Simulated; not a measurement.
Born–Oppenheimer molecular dynamics of CH6NSi (9 atoms, charge 0, multiplicity 2). It starts at the highest image of a converged band. Of that band: The profile has 2 maxima (images 2, 4) with wells between them (image 3): this band takes more than one step, which may be the mechanism or a detour left from its start path. Neighbouring images differ by up to 2.8 eV, so the band resolves the path poorly. A vibrational analysis at the climbing image gives one clearly imaginary mode, 1448i cm⁻¹: a first-order saddle point.

Method: UKS B3LYP-D4/def2-mTZVP.

```json
{"ensemble": "NVE (velocity Verlet)", "time step": "0.5 fs", "steps asked": "200", "starting velocities drawn for": "300 K", "seed": "8846"}
```

Frames 1 fs apart, positions in Å.

Velocities at 45.0 fs (Å/ps):

```
C 1.67 1.14 2.01
Si 1.07 0.02 -6.35
N -0.64 0.96 3.98
H 23.38 -40.38 15.82
H -31.80 -11.00 5.41
H 32.63 1.79 96.28
H -30.70 16.57 -50.94
H -15.07 -3.98 32.27
H -19.37 9.67 -1.32
```

```xyz
9
Properties=species:S:1:pos:R:3 time_fs=45.0 energy_less_start_eV=-0.823 T=1211
C -0.975 0.481 -1.171
Si 0.511 0.458 -0.218
N 0.239 -0.808 1.035
H -1.803 -0.163 -1.234
H -1.059 1.379 -1.770
H 1.484 2.129 0.283
H 1.620 -0.420 -0.577
H 1.057 -1.397 1.115
H -0.027 -0.694 2.003
9
Properties=species:S:1:pos:R:3 time_fs=46.0 energy_less_start_eV=-0.820 T=1208
C -0.973 0.483 -1.169
Si 0.513 0.458 -0.223
N 0.239 -0.807 1.039
H -1.782 -0.207 -1.217
H -1.093 1.369 -1.766
H 1.508 2.120 0.375
H 1.593 -0.401 -0.635
H 1.043 -1.402 1.146
H -0.050 -0.682 2.002
9
Properties=species:S:1:pos:R:3 time_fs=47.0 energy_less_start_eV=-0.912 T=1309
C -0.972 0.486 -1.168
Si 0.515 0.458 -0.228
N 0.238 -0.805 1.043
H -1.764 -0.257 -1.198
H -1.131 1.361 -1.768
H 1.514 2.090 0.457
H 1.574 -0.381 -0.707
H 1.034 -1.408 1.174
H -0.078 -0.665 2.000
9
Properties=species:S:1:pos:R:3 time_fs=48.0 energy_less_start_eV=-1.084 T=1498
C -0.971 0.491 -1.169
Si 0.518 0.457 -0.231
N 0.238 -0.803 1.048
H -1.743 -0.307 -1.176
H -1.173 1.355 -1.775
H 1.503 2.038 0.526
H 1.565 -0.360 -0.792
H 1.028 -1.416 1.199
H -0.112 -0.643 1.994
9
Properties=species:S:1:pos:R:3 time_fs=49.0 energy_less_start_eV=-1.316 T=1755
C -0.972 0.495 -1.169
Si 0.522 0.457 -0.232
N 0.237 -0.800 1.053
H -1.715 -0.351 -1.153
H -1.220 1.351 -1.785
H 1.474 1.968 0.583
H 1.564 -0.337 -0.888
H 1.025 -1.424 1.220
H -0.149 -0.617 1.985
9
Properties=species:S:1:pos:R:3 time_fs=50.0 energy_less_start_eV=-1.589 T=2056
C -0.974 0.500 -1.171
Si 0.526 0.456 -0.232
N 0.236 -0.797 1.058
H -1.677 -0.386 -1.129
H -1.269 1.345 -1.798
H 1.428 1.878 0.624
H 1.567 -0.311 -0.990
H 1.022 -1.429 1.239
H -0.186 -0.589 1.969
9
Properties=species:S:1:pos:R:3 time_fs=51.0 energy_less_start_eV=-1.866 T=2361
C -0.978 0.505 -1.173
Si 0.532 0.455 -0.231
N 0.236 -0.793 1.062
H -1.631 -0.410 -1.106
H -1.320 1.337 -1.810
H 1.367 1.772 0.649
H 1.570 -0.281 -1.093
H 1.017 -1.432 1.256
H -0.223 -0.559 1.947
9
Properties=species:S:1:pos:R:3 time_fs=52.0 energy_less_start_eV=-2.101 T=2619
C -0.984 0.510 -1.176
Si 0.539 0.454 -0.229
N 0.236 -0.790 1.067
H -1.579 -0.423 -1.084
H -1.371 1.323 -1.819
H 1.292 1.653 0.658
H 1.571 -0.244 -1.193
H 1.007 -1.430 1.272
H -0.258 -0.528 1.921
9
Properties=species:S:1:pos:R:3 time_fs=53.0 energy_less_start_eV=-2.202 T=2727
C -0.990 0.516 -1.180
Si 0.546 0.452 -0.226
N 0.236 -0.786 1.071
H -1.524 -0.428 -1.065
H -1.419 1.302 -1.825
H 1.206 1.526 0.650
H 1.567 -0.200 -1.285
H 0.994 -1.425 1.288
H -0.289 -0.497 1.891
9
Properties=species:S:1:pos:R:3 time_fs=54.0 energy_less_start_eV=-1.990 T=2489
C -0.998 0.522 -1.183
Si 0.554 0.450 -0.222
N 0.236 -0.781 1.073
H -1.470 -0.432 -1.048
H -1.466 1.276 -1.827
H 1.116 1.402 0.632
H 1.557 -0.150 -1.365
H 0.979 -1.418 1.306
H -0.318 -0.468 1.861
9
Properties=species:S:1:pos:R:3 time_fs=55.0 energy_less_start_eV=-1.392 T=1835
C -1.005 0.529 -1.187
Si 0.562 0.446 -0.219
N 0.237 -0.776 1.075
H -1.423 -0.438 -1.035
H -1.510 1.246 -1.827
H 1.033 1.299 0.616
H 1.540 -0.093 -1.431
H 0.963 -1.413 1.328
H -0.343 -0.439 1.831
9
Properties=species:S:1:pos:R:3 time_fs=56.0 energy_less_start_eV=-0.843 T=1241
C -1.012 0.537 -1.190
Si 0.569 0.440 -0.216
N 0.237 -0.771 1.075
H -1.384 -0.449 -1.024
H -1.552 1.215 -1.825
H 0.970 1.242 0.624
H 1.518 -0.030 -1.479
H 0.949 -1.411 1.354
H -0.366 -0.413 1.804
```

Of the whole run (100 fs, mean temperature of the second half 1737 K): The conserved energy stayed within 1 meV per atom of its start (net change 0.016 meV per atom), so the integration is sound. The system heated up, since it started high on the potential surface and ran downhill. A run of 0.1 ps of so small a system gives no equilibrium averages.

Time of the run: 7.6 min on 2 threads of Arm Neoverse V1, on a shared host, peak memory 0.18 GiB.
